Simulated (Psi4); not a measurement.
# MP2/def2-SVP (density fitting, density fitting for correlation, sweep point 7) run of BH3Cl− (SMILES [H][B-]([H])([H])Cl), part 2 of 2

Psi4 1.11.

## 3. Doublet neutral BH3Cl, same level

input.inp reads:

```
memory 1600 MB

molecule {
  0 2
  B     -0.00241885     0.00308025    -0.31560316
  Cl     0.02570028    -0.03994881     3.22638610
  H      2.17753141     0.02150508    -0.98689057
  H     -1.10858893     1.90049756    -0.93919388
  H     -1.09222391    -1.88515299    -0.98469849
  units bohr
  symmetry c1
}

set {
  basis def2-SVP
  reference uhf
  puream true
  scf_type df
  num_frozen_docc 6
  d_convergence 1e-10
  e_convergence 1e-10
  maxiter 150
}

E, wfn = energy('mp2', return_wfn=True)
```

Command:

```sh
psi4 -i input.inp -o input.out -n 1
```

input.out:

```text
Psi4 1.11 release

   => Loading Basis Set <=

    Name: DEF2-SVP
    Role: ORBITAL
    Keyword: BASIS

         ---------------------------------------------------------
                                   SCF
                              UHF Reference
                        1 Threads,   1525 MiB Core
         ---------------------------------------------------------

  ==> Geometry <==

    Molecular point group: c1
    Full point group: C1

    Geometry (in Bohr), charge = 0, multiplicity = 2:

       Center              X                  Y                   Z               Mass
    ------------   -----------------  -----------------  -----------------  -----------------
         B           -0.019736963390     0.030138830587    -2.487263203526    11.009305360000
         CL           0.008382166610    -0.012890229413     1.054726056474    34.968852682000
         H            2.160213296610     0.048563660587    -3.158550613526     1.007825032230
         H           -1.125907043390     1.927556140587    -3.110853923526     1.007825032230
         H           -1.109542023390    -1.858094409413    -3.156358533526     1.007825032230

  Running in c1 symmetry.

  Rotational constants: A =      4.16818  B =      0.41775  C =      0.41774 [cm^-1]
  Rotational constants: A = 124958.91308  B =  12523.79360  C =  12523.43797 [MHz]
  Nuclear repulsion =   42.139721504774762

  Charge       = 0
  Multiplicity = 2
  Electrons    = 25
  Nalpha       = 13
  Nbeta        = 12

  ==> Algorithm <==

  SCF Algorithm Type is DF.
  DIIS enabled.
  MOM disabled.
  Fractional occupation disabled.
  Guess Type is SAD.
  Energy threshold   = 1.00e-10
  Density threshold  = 1.00e-10
  Integral threshold = 1.00e-12

  ==> Primary Basis <==

  Basis Set: DEF2-SVP
    Blend: DEF2-SVP
    Number of shells: 23
    Number of basis functions: 47
    Number of Cartesian functions: 49
    Spherical Harmonics?: true
    Max angular momentum: 2

   => Loading Basis Set <=

    Name: (DEF2-SVP AUX)
    Role: JKFIT
    Keyword: DF_BASIS_SCF

  ==> Integral Setup <==

  DFHelper Memory: AOs need 0.005 GiB; user supplied 1.118 GiB.
  SCF_SUBTYPE=INCORE selected. In-core MEM_DF algorithm will be used.
  Using in-core AOs.

  ==> MemDFJK: Density-Fitted J/K Matrices <==

    J tasked:                   Yes
    K tasked:                   Yes
    wK tasked:                   No
    Memory [MiB]:              1144
    Algorithm:                 Core
    Schwarz Cutoff:           1E-12
    Mask sparsity (%):       0.0905
    Fitting Condition:        1E-10

   => Auxiliary Basis Set <=

  Basis Set: (DEF2-SVP AUX)
    Blend: DEF2-UNIVERSAL-JKFIT
    Number of shells: 81
    Number of basis functions: 257
    Number of Cartesian functions: 304
    Spherical Harmonics?: true
    Max angular momentum: 4

  Minimum eigenvalue in the overlap matrix is 6.1323951455E-03.
  Reciprocal condition number of the overlap matrix is 1.3506400351E-03.
    Using symmetric orthogonalization.

  ==> Pre-Iterations <==

  SCF Guess: Superposition of Atomic Densities via on-the-fly atomic UHF (no occupation information).

   -------------------------
    Irrep   Nso     Nmo
   -------------------------
     A         47      47
   -------------------------
    Total      47      47
   -------------------------

  ==> Iterations <==

                           Total Energy        Delta E     RMS |[F,P]|

   @DF-UHF iter SAD:  -485.18749310753935   -4.85187e+02   0.00000e+00
   @DF-UHF iter   1:  -485.63813988617801   -4.50647e-01   3.42870e-03 ADIIS/DIIS
   @DF-UHF iter   2:  -485.65937744909644   -2.12376e-02   1.26349e-03 ADIIS/DIIS
   @DF-UHF iter   3:  -485.66325376617158   -3.87632e-03   6.87439e-04 ADIIS/DIIS
   @DF-UHF iter   4:  -485.66485576766723   -1.60200e-03   3.27585e-04 ADIIS/DIIS
   @DF-UHF iter   5:  -485.66584779994770   -9.92032e-04   2.79194e-04 ADIIS/DIIS
   @DF-UHF iter   6:  -485.66682244861164   -9.74649e-04   2.35737e-04 ADIIS/DIIS
   @DF-UHF iter   7:  -485.66832386151071   -1.50141e-03   9.34250e-05 DIIS
   @DF-UHF iter   8:  -485.66845279821257   -1.28937e-04   6.05941e-05 DIIS
   @DF-UHF iter   9:  -485.66850070527039   -4.79071e-05   2.06373e-05 DIIS
[... 30 lines of further cycles ...]
   @DF-UHF iter  40:  -485.66851240075459   -3.66725e-09   8.26995e-07 DIIS
   @DF-UHF iter  41:  -485.66851240255676   -1.80216e-09   1.42847e-07 DIIS
   @DF-UHF iter  42:  -485.66851240243420    1.22554e-10   2.75593e-07 DIIS
   @DF-UHF iter  43:  -485.66851240259462   -1.60412e-10   2.25357e-08 DIIS
   @DF-UHF iter  44:  -485.66851240259621   -1.59162e-12   4.01864e-08 DIIS
   @DF-UHF iter  45:  -485.66851240259876   -2.55795e-12   2.36334e-08 DIIS
   @DF-UHF iter  46:  -485.66851240260041   -1.64846e-12   6.97000e-09 DIIS
   @DF-UHF iter  47:  -485.66851240260070   -2.84217e-13   8.34596e-10 DIIS
   @DF-UHF iter  48:  -485.66851240260064    5.68434e-14   2.02432e-10 DIIS
   @DF-UHF iter  49:  -485.66851240260036    2.84217e-13   6.92902e-11 DIIS
  Energy and wave function converged.

  ==> Post-Iterations <==

   @Spin Contamination Metric:   1.224680886E-02
   @S^2 Expected:                7.500000000E-01
   @S^2 Observed:                7.622468089E-01
   @S   Expected:                5.000000000E-01
   @S   Observed:                5.000000000E-01

    Orbital Energies [Eh]
    ---------------------

    Alpha Occupied:

       1A   -104.906864     2A    -10.668312     3A     -8.158529
       4A     -8.137599     5A     -8.135743     6A     -7.588563
       7A     -1.205804     8A     -0.733212     9A     -0.632572
      10A     -0.575271    11A     -0.553387    12A     -0.470967
      13A     -0.441590

    Alpha Virtual:

      14A      0.210050    15A      0.265776    16A      0.271398
      17A      0.313126    18A      0.384009    19A      0.423333
      20A      0.432892    21A      0.454748    22A      0.766277
      23A      0.778435    24A      0.792707    25A      0.892833
      26A      0.909102    27A      0.914409    28A      0.929225
      29A      0.944309    30A      1.034594    31A      1.057176
      32A      1.073384    33A      1.324035    34A      1.348262
      35A      1.472408    36A      1.682250    37A      1.690312
      38A      1.741417    39A      1.820678    40A      2.033510
      41A      2.046609    42A      2.158014    43A      2.408948
      44A      2.416892    45A      2.790341    46A      2.867284
      47A      2.884252

    Beta Occupied:

       1A   -104.896477     2A    -10.657818     3A     -8.131723
       4A     -8.130325     5A     -8.115057     6A     -7.589379
       7A     -1.109510     8A     -0.709737     9A     -0.556762
      10A     -0.527877    11A     -0.456014    12A     -0.427890

    Beta Virtual:

      13A     -0.092903    14A      0.214642    15A      0.273239
      16A      0.279550    17A      0.317035    18A      0.390636
      19A      0.432993    20A      0.433330    21A      0.462912
      22A      0.795413    23A      0.799012    24A      0.807309
      25A      0.918671    26A      0.951331    27A      0.964412
      28A      0.990773    29A      0.993315    30A      1.074965
      31A      1.084274    32A      1.118371    33A      1.353029
      34A      1.358628    35A      1.486924    36A      1.695193
      37A      1.697828    38A      1.752705    39A      1.828044
      40A      2.044892    41A      2.051407    42A      2.164956
      43A      2.416480    44A      2.421902    45A      2.800837
      46A      2.876584    47A      2.886881

    Final Occupation by Irrep:
              A
    DOCC [    12 ]
    SOCC [     1 ]
    NA   [    13 ]
    NB   [    12 ]

  @DF-UHF Final Energy:  -485.66851240260036

   => Energetics <=

    Nuclear Repulsion Energy =             42.1397215047747622
    One-Electron Energy =                -752.0994842902925939
    Two-Electron Energy =                 224.2912503829174398
    Total Energy =                       -485.6685124026003564

  UHF NO Occupations:
  HONO-2 :   11  A 1.9976901
  HONO-1 :   12  A 1.9967830
  HONO-0 :   13  A 1.0000000
  LUNO+0 :   14  A 0.0032170
  LUNO+1 :   15  A 0.0023099
  LUNO+2 :   16  A 0.0002579
  LUNO+3 :   17  A 0.0001972

Computation Completed

Properties will be evaluated at   0.000000,   0.000000,   0.000000 [a0]

Properties computed using the SCF density matrix

 Multipole Moments:

 ------------------------------------------------------------------------------------
     Multipole            Electronic (a.u.)      Nuclear  (a.u.)        Total (a.u.)
 ------------------------------------------------------------------------------------

 L = 1.  Multiply by 2.5417464519 to convert [e a0] to [Debye]
 Dipole X            :         -0.0098947           -0.0314238           -0.0413185
 Dipole Y            :          0.0430381            0.0495856            0.0926238
 Dipole Z            :          4.8916786           -3.9317361            0.9599425
 Magnitude           :                                                    0.9652855

 ------------------------------------------------------------------------------------

	total time  =          2 seconds =       0.03 minutes

  //>>>>>>>>>>>>>>>>>>>>>>>>>>>>>>>>>>>//
  //               DFMP2               //
  //<<<<<<<<<<<<<<<<<<<<<<<<<<<<<<<<<<<//

   => Loading Basis Set <=

    Name: (DEF2-SVP AUX)
    Role: RIFIT
    Keyword: DF_BASIS_MP2

	 --------------------------------------------------------
	                          DF-MP2
	      2nd-Order Density-Fitted Moller-Plesset Theory
	              UMP2 Wavefunction,   1 Threads

	 --------------------------------------------------------

	 --------------------------------------------------------
	                 NBF =    47, NAUX =   152
	 --------------------------------------------------------
	   CLASS    FOCC     OCC    AOCC    AVIR     VIR    FVIR
	   ALPHA       6      13       7      34      34       0
	    BETA       6      12       6      35      35       0
	 --------------------------------------------------------

	-----------------------------------------------------------
	 ==================> DF-MP2 Energies <====================
	-----------------------------------------------------------
	 Reference Energy          =    -485.6685124026003564 [Eh]
	 Singles Energy            =      -0.0000000000000000 [Eh]
	 Same-Spin Energy          =      -0.0507830618546640 [Eh]
	 Opposite-Spin Energy      =      -0.1828121711174431 [Eh]
	 Correlation Energy        =      -0.2335952329721071 [Eh]
	 Total Energy              =    -485.9021076355724631 [Eh]
	-----------------------------------------------------------
	 ================> DF-SCS-MP2 Energies <==================
	-----------------------------------------------------------
	 SCS Same-Spin Scale       =       0.3333333333333333 [-]
	 SCS Opposite-Spin Scale   =       1.2000000000000000 [-]
	 SCS Same-Spin Energy      =      -0.0169276872848880 [Eh]
	 SCS Opposite-Spin Energy  =      -0.2193746053409316 [Eh]
	 SCS Correlation Energy    =      -0.2363022926258196 [Eh]
	 SCS Total Energy          =    -485.9048146952261504 [Eh]
	-----------------------------------------------------------

	total time  =          1 seconds =       0.02 minutes

    Psi4 run time: 0:00:03.19
```

It took 6 s on 1 thread of AMD EPYC 7R43 (Zen 3), shared host; peak memory 0.18 GiB.

## 4. Outcome

What follows sums up all 2 parts.

At MP2/def2-SVP (density fitting, density fitting for correlation, sweep point 7), 6 core orbitals frozen:

| quantity | value |
| --- | --- |
| singlet BH3Cl−: total energy | -486.05194 Eh |
| singlet BH3Cl−: HOMO energy (Hartree–Fock orbitals) | -4.54 eV |
| singlet BH3Cl−: LUMO energy (Hartree–Fock orbitals) | 11.91 eV |
| singlet BH3Cl−: HOMO–LUMO gap (to an unbound level, set by the basis) | 16.46 eV |
| singlet BH3Cl−: correlation energy (6 core orbitals frozen) | -251.5 mEh |
| doublet neutral BH3Cl: total energy | -485.90211 Eh |
| doublet neutral BH3Cl: HOMO energy (Hartree–Fock orbitals) (highest over α and β) | -11.64 eV |
| doublet neutral BH3Cl: LUMO energy (Hartree–Fock orbitals) (lowest over α and β) | -2.53 eV |
| doublet neutral BH3Cl: correlation energy (6 core orbitals frozen) | -233.6 mEh |
| doublet neutral BH3Cl: ⟨S²⟩ of the reference determinant | 0.762 |
| vertical detachment energy (to the doublet neutral) | 4.077 eV |

What this shows: Removing an electron at fixed nuclei costs 4.08 eV (393 kJ/mol).
